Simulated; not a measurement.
Input (CCSD(T)/STO-3G):

Input:
```yaml
crystal:
  periodic: [false, false, false]
  atoms:
    - {symbol: H, position_ang: [0.01447342, 0.08638095, 2.15652780]}
    - {symbol: N, position_ang: [0.00783130, 0.06957397, 1.15314312]}
    - {symbol: C, position_ang: [0.00674851, 1.15106397, 0.33837805]}
    - {symbol: C, position_ang: [-0.00183715, -1.06265205, 0.35791557]}
    - {symbol: C, position_ang: [-0.00329642, 0.78425359, -0.97400704]}
    - {symbol: C, position_ang: [-0.00878289, -0.64908884, -0.95028013]}
    - {symbol: H, position_ang: [-0.00286866, -2.04741204, 0.79197534]}
    - {symbol: H, position_ang: [-0.00643389, 1.42496570, -1.83754978]}
    - {symbol: H, position_ang: [-0.01698230, -1.29241246, -1.81499389]}
basis:
  gaussian:
    orbitals: STO-3G
magnetization: {spin_polarized: true, initial_magnetization: 1}
correlation: {method: ccsd_t, electrons: outside_noble_gas}
```

End of the output:

```
WARN dft: RAYON_NUM_THREADS=4 ignored (pool sized by the plan → 4); use --threads N
Functional definition: HF
integrals: 0.01 GiB planned
408 factors; integrals over basis functions are off by at most 5.4e-5 eV
mean field: 0.08 GiB planned
mean field evaluation 1: about -5589.3707 eV, gradient 1.6e1 eV
mean field evaluation 2: about -5589.5966 eV, gradient 1.6e1 eV
mean field evaluation 4: about -5591.8097 eV, gradient 2.7e0 eV
mean field evaluation 8: about -5592.3848 eV, gradient 4.5e-1 eV
mean field evaluation 16: about -5592.5118 eV, gradient 8.9e-1 eV
mean field evaluation 32: about -5591.2433 eV, gradient 6.8e0 eV
mean field evaluation 64: about -5592.3858 eV, gradient 2.8e-6 eV
mean field evaluation 96: about -5592.4113 eV, gradient 5.9e-2 eV
mean field evaluation 128: about -5582.1627 eV, gradient 4.5e0 eV
mean field evaluation 160: about -5592.4114 eV, gradient 3.3e-2 eV
mean field evaluation 192: about -5593.4757 eV, gradient 6.8e-1 eV
mean field evaluation 224: about -5593.8690 eV, gradient 7.5e-1 eV
mean field evaluation 256: about -5588.4891 eV, gradient 4.4e-2 eV
mean field evaluation 288: about -5593.5024 eV, gradient 5.7e-1 eV
mean field evaluation 320: about -5593.7772 eV, gradient 2.3e0 eV
mean field -5593.95546180 eV, -205.5740715021 hartree, gradient 2.4e-6 eV, S^2 1.255242; 7 other end points of the search recorded, 0 dependent functions left out
determinant -5593.95546180 eV, -205.5740715021 hartree, with singles and doubles -5602.39574329 eV, -205.8842461257 hartree
determinant -5592.38582740 eV, -205.5163885016 hartree, with singles and doubles -5600.21989606 eV, -205.8042852146 hartree
5 core orbitals not correlated
reference -5593.95546180 eV, -205.5740715021 hartree; 13, 12 occupied and 11, 12 virtual orbitals, 408 factors
second order -6.25674936 eV of doubles, -0.00000000 eV of singles
coupled cluster: 0.07 GiB planned
cycle   1  -8.44056357 eV  change   -2.8e-4 eV  update   3.8e-3
cycle   2  -8.44275082 eV  change   -2.2e-3 eV  update   2.9e-3
cycle   3  -8.44426587 eV  change   -1.5e-3 eV  update   1.4e-3
cycle   4  -8.44617934 eV  change   -1.9e-3 eV  update   7.0e-4
cycle   5  -8.44828025 eV  change   -2.1e-3 eV  update   2.8e-4
cycle   6  -8.44913242 eV  change   -8.5e-4 eV  update   1.2e-4
cycle   7  -8.44910815 eV  change    2.4e-5 eV  update   4.3e-5
cycle   8  -8.44903098 eV  change    7.7e-5 eV  update   1.8e-5
cycle   9  -8.44899879 eV  change    3.2e-5 eV  update   1.0e-5
cycle  10  -8.44899806 eV  change    7.3e-7 eV  update   4.9e-6
coupled cluster: 0.07 GiB planned
perturbative correction -0.21804704 eV, -0.0080130810 hartree
Total energy: -5602.62250690 eV, -205.8925795347 hartree
```

The determinant is spin-contaminated: <S^2> is 1.26 against 0.75 for a pure state.
